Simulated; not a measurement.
Results of r²SCAN (PAW) for antifluorite Na2Se.

Numerical settings: plane-wave cutoff 560 eV, 10×10×10 k mesh, Fermi–Dirac smearing 0.01 eV, scalar-relativistic PAW data made under PBE.

Cell (relaxed at this level):

```cif
data_Na2Se
_chemical_formula_sum 'Na2 Se1'
_space_group_name_H-M_alt 'P 1'
_space_group_IT_number 1
_cell_length_a 4.79605
_cell_length_b 4.79605
_cell_length_c 4.79605
_cell_angle_alpha 60.000
_cell_angle_beta 60.000
_cell_angle_gamma 60.000
loop_
_space_group_symop_operation_xyz
  'x, y, z'
loop_
_atom_site_label
_atom_site_type_symbol
_atom_site_fract_x
_atom_site_fract_y
_atom_site_fract_z
_atom_site_occupancy
Na1 Na 0.25000 0.25000 0.25000 1
Na2 Na 0.75000 0.75000 0.75000 1
Se1 Se 0.00000 0.00000 0.00000 1
```

### Question
What does this level give for the band gap and bulk modulus B0?

### Answer

band gap: 2.66 eV (on the SCF k mesh)
bulk modulus B0: 26.3 GPa

Note: the bulk modulus is −V dP/dV from two relaxed cells at ±2 % in volume.

Spin–orbit coupling is not included.
